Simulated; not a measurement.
## Wurtzite BeO: surface energy of the (10-10) face (lowest termination tried) by level of theory

No measured value is used here.

| level (code) | value (J/m²) |
|---|---|
| PBE | 1.30 |
| PBEsol | 1.52 |
| r²SCAN | 1.57 |

Computed faces are unreconstructed. Each level is taken at its own relaxed cell. The program's density-functional and Hartree–Fock values are scalar-relativistic unless marked +SOC, with PAW data made under PBE.

The program is a code for electronic structure.
